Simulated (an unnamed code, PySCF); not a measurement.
System: C4H8O, net charge 0, singlet state. 
Coordinates optimised at B3LYP-D3(BJ)/def2-TZVP (unnamed code):
SMILES: CCCC=O
```xyz
13

C     -2.2944    -0.2512    -0.0681
C     -0.8848     0.3219    -0.1779
C      0.1826    -0.6725     0.2562
C      1.5963    -0.1668     0.1711
O      1.9164     0.9312    -0.2043
H     -2.4117    -1.1390    -0.6944
H     -3.0416     0.4783    -0.3841
H     -2.5264    -0.5400     0.9600
H     -0.7969     1.2255     0.4291
H     -0.6836     0.6339    -1.2050
H      0.0238    -1.0043     1.2911
H      0.1368    -1.5945    -0.3389
H      2.3708    -0.8981     0.4895
```


Wanted: enthalpy of formation at 298 K (from the atomisation energy, B3LYP-D3(BJ)/def2-TZVP harmonic zero-point and thermal terms from the unnamed code, and the atoms' enthalpies of formation in the G2/97 table; no spin-orbit terms, and no core term in the frozen-core levels), in eV. Valence correlation only, unless marked. Open shells are spin-unrestricted. Spin-orbit coupling is left out. Non-relativistic. The coupled-cluster limit lacks core correlation, which all-electron functionals hold. CBS(X,Y): correlation extrapolated as X^-3; Hartree-Fock from the larger set. [CCSD(T)-MP2]/basis is that difference in the basis named.

```
level                                                     program  enthalpy of formation at 298 K (eV)
-------------------------------------------------  --------------  -----------------------------------
HF/cc-pVQZ                                                unnamed                                12.03
revPBE/def2-TZVPD                                         unnamed                                -1.33
r2SCAN-D4/def2-TZVPD                              unnamed + dftd4                                -2.20
PBE0/def2-TZVP                                            unnamed                                -2.23
PBE0/def2-TZVPD                                           unnamed                                -2.24
PBE0/def2-QZVPP                                           unnamed                                -2.30
TPSSh-D3(BJ)/def2-TZVPD                             PySCF + dftd3                                -2.28
TPSSh-D4/def2-TZVPD                                 PySCF + dftd4                                -2.28
r2SCANh/def2-TZVPD                                        unnamed                                -1.84
HSE06-D3(BJ)/def2-TZVPD                           unnamed + dftd3                                -2.44
LC-wPBE-D3(BJ)/def2-TZVPD                         unnamed + dftd3                                -2.29
wB97M-V/def2-TZVPD                                        unnamed                                -2.18
B2GP-PLYP-D3(BJ)/def2-TZVPD                       unnamed + dftd3                                -1.47
B2GP-PLYP-D4/def2-TZVPD                           unnamed + dftd4                                -1.44
B2GP-PLYP/def2-TZVPD                                      unnamed                                -1.35
B2PLYP-D4/def2-TZVPD                              unnamed + dftd4                                -1.62
CCSD/cc-pVDZ                                              unnamed                                 2.15
CCSD(T)/STO-3G                                            unnamed                                -2.59
CCSD(T)/6-31G*                                            unnamed                                 2.27
RI-MP2/CBS(cc-pVTZ,cc-pVQZ)+[CCSD(T)-MP2]/cc-pVDZ         unnamed                                -2.19
RI-MP2/CBS(cc-pVTZ,cc-pVQZ)+[CCSD(T)-MP2]/cc-pVTZ         unnamed                                -2.11
```
